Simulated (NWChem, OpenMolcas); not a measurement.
# Predicting a hybrid from its neighbours: C2HF3

C2HF3 has 6 atoms, charge 0, and is taken as a singlet. As SMILES, `FC=C(F)F`. Geometry: relaxed at PBE0-D4/def2-TZVP.

The dipole moment y, in D, basis def2-SVPD; a is the functional's share of exact exchange. Programs: NWChem 7.3.0, OpenMolcas 26.06.

```
functional     program     a  y (D)
      BLYP  OpenMolcas     0   1.19
    revPBE  OpenMolcas     0   1.14
     B3LYP      NWChem   0.2   1.29
      PBE0  OpenMolcas  0.25      ?
     BHLYP  OpenMolcas   0.5   1.41
```

Q: Fit y = c + s·a to the known rows and predict PBE0.

A: 
1. Means of the 4 rows: a = 0.1750, y = 1.257.
2. Σ(Δa)² = 0.1675, Σ(Δa·Δy) = 0.08275, so the slope is 0.08275/0.1675 = 0.49403.
3. Intercept: 1.257 − (0.49403) × 0.1750 = 1.171. The largest residual of the fit is 0.031.
4. PBE0: 1.171 + (0.49403) × 0.25 = 1.29 D.

The run gave 1.28 D, so the prediction is off by +0.01 D, within the largest residual. More exact exchange makes the molecule more polar here. The rows mix families of semi-local functionals, which the line can't see. The measured value is 1.40 D (NIST CCCBDB; in doubt, as an older value, an estimate or one at odds with other calculations).

Wall times with 6 atoms in the input: NWChem, 21 s on one thread of Intel Xeon 6975P-C (Granite Rapids). The hosts were shared with other jobs.
